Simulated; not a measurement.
Surface energy of relaxed, unreconstructed slabs of fcc Pd (J/m²), each level at its own lattice constant:

| face | atoms in the slab | PBE | PBEsol | r²SCAN |
|---|---|---|---|---|
| (100) | 8 | 1.55 | 1.94 | 1.75 |
| (110) | 12 | 1.61 | 2.02 | 1.83 |
| (111) | 6 | 1.36 | ? | 1.56 |
| (211) | 24 | 1.55 | 1.94 | 1.76 |

Task: Estimate the withheld value from the ratio of PBEsol and PBE on the other faces.

Result: Ratios: (100) 1.252, (110) 1.255, (211) 1.252; mean 1.253. For the (111) face: 1.36 × 1.253 = 1.70 J/m². The run gives 1.70 J/m².

The lowest value belongs to the (111) face at every level.

The program's density-functional and Hartree–Fock values are scalar-relativistic unless marked +SOC, with PAW data made under PBE.

The program is an electronic-structure code.
